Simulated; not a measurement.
For 1T (CdI2-type) HfTe₂, PBE (plane waves, PAW) gives:

| Quantity | Result |
|---|---|
| equilibrium lattice constant a | 3.977 Å |
| c axis length | 7.206 Å |
| formation enthalpy | -0.826 eV/atom |

Q: What does HSE06 (PAW) give for the same quantities?

A: 
- lattice constant a: 3.998 Å (increases by 0.5 %)
- lattice parameter c: 7.157 Å (falls by 0.7 %)
- formation enthalpy: -1.010 eV/atom (moves by -0.184 eV/atom)

Changes are worked out from the printed values.

Unless a cell is named, each level is at its own relaxed cell (PBE 32.91, HSE06 33.02 Å³/atom). The layer spacing is soft: a fit of HSE06 pressures with B' held at 4 puts the volume at 33.28 Å³/atom instead, so the small change in c is within the numerical uncertainty.

Levels without +SOC leave out spin–orbit coupling, which shifts energies and cells of such heavy elements.

Caveats: the cell comes from a level without a dispersion term, which matters for the spacing of layers, chains or molecules (PBE, HSE06); the relaxation could not lower the start's symmetry, so the cell can be a saddle point above a distorted one (PBE, HSE06). The program's density-functional and Hartree–Fock values are scalar-relativistic unless marked +SOC, with PAW data made under PBE.
